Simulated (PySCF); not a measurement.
A species of formula C5H9N has this rotational fingerprint, computed with wB97X-D/def2-SVPD in PySCF (dipole) on a GFN2-xTB geometry, gas phase:

```
Rotational constants : A = 6730, B = 3347, C = 2526 MHz
Dipole components    : |μa| = 1.83 D, |μb| = 1.26 D, |μc| = 0.57 D
Inertial defect      : -25.98 u·Å²
κ                    : -0.61
```

Problem. Which candidate fits, each taken in the one conformer that was computed?
A. `[C-]#[N+]C(C)(C)C`
B. `[CH3:1]/[CH:2]=[CH:3]/[N:4]=[CH:5]/[CH3:6]` with C2–C3–N4–C5 180°
C. `C[C@H]1C=NCC1`

Solution. C. It is C[C@H]1C=NCC1, an asymmetric top, point group C1. The candidates at the same level (rigid rotor, commonest isotopes):

```csv
SMILES,A (MHz),B (MHz),C (MHz),μa (D),μb (D),μc (D),Δ (u·Å²),point group,rotor
C[C@H]1C=NCC1,6730,3347,2526,1.83,1.26,0.57,-25.98,C1,asymmetric top
[C-]#[N+]C(C)(C)C,4542,2987,2987,4.04,0.00,0.00,-111.24,C3v,prolate symmetric top
C/C=C/N=C/C,24936,1315,1268,0.29,1.27,0.00,-6.23,Cs,near-prolate asymmetric top
```

`C/C=C/N=C/C` has A 271 % too high; `[C-]#[N+]C(C)(C)C` has A 33 % too low. No structure here is proved a minimum.

Run times: 3 timed runs behind this (TDDFT wB97X-D/def2-SVPD; inputs of 15 atoms) took 27 to 32 s of wall time each, on one thread (processor not recorded).
